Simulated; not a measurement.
Input for the program: R-CAM-B3LYP/def2-TZVPPD on CH6Si (SMILES C[SiH3]). Files ending in .json are basis or fitting sets from the Basis Set Exchange.

Input:
```yaml
crystal:
  periodic: [false, false, false]
  atoms:
    - {symbol: C, position_ang: [-0.48925057, 0.85909422, 4.15423255]}
    - {symbol: Si, position_ang: [-0.12538649, -0.97718365, 4.02994808]}
    - {symbol: H, position_ang: [0.02634910, 1.29753349, 5.01060011]}
    - {symbol: H, position_ang: [-1.55936997, 1.03445658, 4.27894447]}
    - {symbol: H, position_ang: [-0.16382341, 1.38592261, 3.25640474]}
    - {symbol: H, position_ang: [1.32715506, -1.21393064, 3.84926965]}
    - {symbol: H, position_ang: [-0.84298239, -1.57973679, 2.88106844]}
    - {symbol: H, position_ang: [-0.56035250, -1.67408621, 5.26549461]}
basis:
  gaussian:
    orbitals: def2-TZVPPD.json
hamiltonian:
  xc: {name: CAM-B3LYP}
scf: {lower_state_search: off}
```

Program output:

```
Functional definition: CAM-B3LYP
[...]
these checks for a lower state are left out or cut short: stability, starts, cluster_reference, orbital_swaps, neighbouring_geometries, increment
integrals: 0.09 GiB planned
843 factors; their error is unknown
integrals: 0.12 GiB planned
293 factors; integrals over basis functions are off by at most 1.9e-5 eV
mean field: 0.88 GiB planned
mean field evaluation 1: about -9009.0559 eV, gradient 4.1e1 eV
mean field evaluation 2: about -9009.4330 eV, gradient 3.7e1 eV
mean field evaluation 4: about -9012.7063 eV, gradient 3.3e-1 eV
mean field evaluation 8: about -9012.7040 eV, gradient 1.0e-2 eV
mean field -9012.70404437 eV, -331.2107646006 hartree, gradient 1.3e-6 eV, S^2 0.000000; 0 other end points of the search recorded, 0 dependent functions left out
reference -9012.70416572 eV, -331.2107690600 hartree; 13, 13 occupied and 174, 174 virtual orbitals, 843 factors
Total energy: -9012.70416572 eV, -331.2107690600 hartree
Checks for a lower state left out: stability, starts, cluster_reference, orbital_swaps, neighbouring_geometries, increment
```

The calculation finished and met its thresholds.

Cost: around 1.6 core-seconds (rough).
